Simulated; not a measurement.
Basis-set extrapolation for CH₄OS₃ (`OC(S)SS`) (PBE0-D4/def2-TZVP geometry, frozen core, the Gaussian-basis code of the program). Multiplicity 1, RHF reference.

|  | def2-TZVPP | def2-QZVPP |
| --- | --- | --- |
| HF | -1307.722520 | -1307.761756 |
| MP2 correlation | -0.943098 | -1.022721 |
| CCSD(T) correlation | -1.041590 | not run |

Energies in hartree. Use E(X) = E(∞) + A·exp(−7.88·√X) for Hartree–Fock and E(X) = E(∞) + B·X^(−2.97) for correlation, with X = 3 and 4, and add CCSD(T) minus MP2 of the smaller set to the MP2 limit.

Task: What is the CCSD(T) energy at the basis-set limit?

Result: HF limit: -1307.761756 + (-0.039236) × 0.13774 = -1307.76716. MP2 limit: -1.022721 + (-0.079623) × 0.74074 = -1.08170. Higher-order term: -1.041590 − (-0.943098) = -0.09849. Total: -1308.94735 hartree, 481.1 kJ/mol below CCSD(T)/def2-TZVPP.

Wall-clock times of runs on this molecule (9 atoms): PBE0-D4/def2-TZVPP single point, 3.4 s; PBE0-D4/def2-TZVP vibrational analysis, 2.4 min. They ran on 4 threads of Arm Neoverse V2. The hosts were shared, so the times are rough. The program was a development build.
